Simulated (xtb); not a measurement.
# GFN1-xTB run of C3H5OP (SMILES CC1=C[PH]1=O)

What is the energy change on altering one bond length of C3H5OP at GFN1-xTB? 

Program for the calculation: xtb 6.7.1.

10 further runs of the same task are left out: 10 set aside as unsound or not needed.

## Step 1: The molecule

The species is C3H5OP (10 atoms), meant as a singlet with charge 0. As SMILES, `CC1=C[PH]1=O`. Geometry: relaxed at GFN2-xTB.

Bond lengths: C1–C2 1.473 Å, C2–C3 1.346 Å, C2–P4 1.794 Å, C3–P4 1.788 Å, P4–O5 1.463 Å, C1–H6 1.091 Å, C1–H7 1.088 Å, C1–H8 1.090 Å, C3–H9 1.071 Å, P4–H10 1.383 Å. Some angles: C1–C2–C3 140.4°, C1–C2–P4 151.6°, C3–C2–P4 67.7°, C2–C3–P4 68.1°, C2–P4–C3 44.1°, C2–P4–O5 127.0°, C3–P4–O5 126.7°, C2–C1–H6 110.0°, C2–C1–H7 111.5°, C2–C1–H8 109.5°.

## Step 2: Energy and forces at GFN1-xTB

The input, .CHRG:

```
0
```

The input, .UHF:

```
0
```

The input, input.xyz:

```xyz
10
start
C     -1.31395000    -0.83500000    -0.19107000
C     -0.05585000    -0.10885000     0.05061000
C      0.86159000     0.08341000     1.01672000
P      1.18876000     1.09292000    -0.42271000
O      1.01748000     2.54171000    -0.53148000
H     -2.06831000    -0.52726000     0.53392000
H     -1.69442000    -0.65050000    -1.19301000
H     -1.14577000    -1.90492000    -0.06612000
H      1.04355000    -0.22350000     2.02606000
H      2.16692000     0.53199000    -1.22293000
```

Launch:

```console
xtb input.xyz --grad --gfn 1 --json | tee out.txt
```

Output, shortened:

```text
* xtb version 6.7.1
[...]
          :  # basis functions                  36          :
[...]
          :  # electrons                        28          :
[...]
          :  Hamiltonian                  GFN1-xTB          :
[...]
          :  net charge                          0          :
          :  unpaired electrons                  0          :
[...]
   *** convergence criteria satisfied after 13 iterations ***
[...]
         ::                     SUMMARY                     ::
         :::::::::::::::::::::::::::::::::::::::::::::::::::::
         :: total energy             -16.343168742813 Eh    ::
         :: gradient norm              0.039651403204 Eh/a0 ::
         :: HOMO-LUMO gap              4.180809349532 eV    ::
         ::.................................................::
         :: SCC energy               -16.541440311520 Eh    ::
         :: -> electrostatic           0.035314641183 Eh    ::
         :: repulsion energy           0.201741552787 Eh    ::
         :: dispersion energy         -0.003469984080 Eh    ::
         :: halogen bond corr.         0.000000000000 Eh    ::
         :: add. restraining           0.000000000000 Eh    ::
         :: total charge               0.000000000000 e     ::
         :::::::::::::::::::::::::::::::::::::::::::::::::::::
[...]
        14        2.0000           -0.4313302             -11.7371 (HOMO)
        15                         -0.2776883              -7.5563 (LUMO)
[...]
     #   Z sym  total        # sym  WBO       # sym  WBO       # sym  WBO
 ---------------------------------------------------------------------------
     1   6 C    3.996 --     2 C    1.035     7 H    0.983     8 H    0.964
                             6 H    0.964
     2   6 C    3.938 --     3 C    1.768     1 C    1.035     4 P    0.992
     3   6 C    3.955 --     2 C    1.768     4 P    1.024     9 H    0.969
     4  15 P    4.961 --     5 O    2.063     3 C    1.024     2 C    0.992
                            10 H    0.823
     5   8 O    2.284 --     4 P    2.063
     6   1 H    1.003 --     1 C    0.964
     7   1 H    1.006 --     1 C    0.983
     8   1 H    1.005 --     1 C    0.964
     9   1 H    0.997 --     3 C    0.969
    10   1 H    0.989 --     4 P    0.823
 ---------------------------------------------------------------------------
[...]
          | TOTAL ENERGY              -16.343168742813 Eh   |
          | GRADIENT NORM               0.039651403204 Eh/α |
          | HOMO-LUMO GAP               4.180809349532 eV   |
           -------------------------------------------------
[...]
```

Standard error:

```text
normal termination of xtb
```

Wall time 0.047 s (1 thread of Intel Xeon Platinum 8259CL at 2.50GHz (Skylake/Cascade Lake), shared host).

## Step 3: The distorted shape, same level

The input, mol.xyz:

```xyz
10

C     -1.36440200    -0.51403700    -0.22855300
C     -0.10630200     0.21211300     0.01312700
C      0.81113800     0.40437300     0.97923700
P      1.13830800     1.41388300    -0.46019300
O      0.96702800     2.86267300    -0.56896300
H     -2.11876200    -0.20629700     0.49643700
H     -1.74487200    -0.32953700    -1.23049300
H     -1.14577000    -1.90492000    -0.06612000
H      0.99309800     0.09746300     1.98857700
H      2.11646800     0.85295300    -1.26041300
```

Launch:

```console
xtb mol.xyz --grad --gfn 1 > out.txt
```

Output, shortened:

```text
* xtb version 6.7.1
[...]
          :  # basis functions                  36          :
[...]
          :  # electrons                        28          :
[...]
          :  Hamiltonian                  GFN1-xTB          :
[...]
          :  net charge                          0          :
          :  unpaired electrons                  0          :
[...]
   *** convergence criteria satisfied after 13 iterations ***
[...]
         ::                     SUMMARY                     ::
         :::::::::::::::::::::::::::::::::::::::::::::::::::::
         :: total energy             -16.307896877305 Eh    ::
         :: gradient norm              0.118676786762 Eh/a0 ::
         :: HOMO-LUMO gap              4.057005636973 eV    ::
         ::.................................................::
         :: SCC energy               -16.490670397593 Eh    ::
         :: -> electrostatic           0.035076427961 Eh    ::
         :: repulsion energy           0.186352380887 Eh    ::
         :: dispersion energy         -0.003578860599 Eh    ::
         :: halogen bond corr.         0.000000000000 Eh    ::
         :: add. restraining           0.000000000000 Eh    ::
         :: total charge               0.000000000000 e     ::
         :::::::::::::::::::::::::::::::::::::::::::::::::::::
[...]
        14        2.0000           -0.4329011             -11.7798 (HOMO)
        15                         -0.2838089              -7.7228 (LUMO)
[...]
          | TOTAL ENERGY              -16.307896877305 Eh   |
          | GRADIENT NORM               0.118676786762 Eh/α |
          | HOMO-LUMO GAP               4.057005636973 eV   |
           -------------------------------------------------
[...]
```

Standard error:

```text
normal termination of xtb
```

It took 0.063 s on 1 thread of Intel Xeon Platinum 8259CL at 2.50GHz (Skylake/Cascade Lake), shared host.

## Step 4: Outcome

Level: GFN1-xTB.

```
                                                         quantity         value
                                        first shape: total energy  -16.34317 Eh
                                       first shape: dipole moment        4.84 D
                                         first shape: HOMO energy     -11.74 eV
                                         first shape: LUMO energy      -7.56 eV
                                       first shape: HOMO–LUMO gap       4.18 eV
                                   first shape: dispersion energy  -9.11 kJ/mol
                            first shape: largest force on an atom    1.600 eV/Å
                                    distorted shape: total energy  -16.30790 Eh
                                   distorted shape: dipole moment        4.63 D
                                     distorted shape: HOMO energy     -11.78 eV
                                     distorted shape: LUMO energy      -7.72 eV
                                   distorted shape: HOMO–LUMO gap       4.06 eV
                               distorted shape: dispersion energy  -9.40 kJ/mol
                        distorted shape: largest force on an atom    4.452 eV/Å
energy change with the C1–H8 bond stretched from 1.090 to 1.417 Å      0.960 eV
```

In words: With the C1–H8 bond stretched from 1.090 to 1.417 Å the energy rises by 0.96 eV (22.1 kcal/mol). The first shape isn't relaxed at this level, so the change isn't measured from a minimum. The largest force (first shape) is 1.60 eV/Å: the shape isn't a stationary point for this species at this level. Mulliken charges (first shape) run from -0.39 on O5 to +0.24 on P4. Mulliken charges (distorted shape) run from -0.39 on O5 to +0.24 on P4.
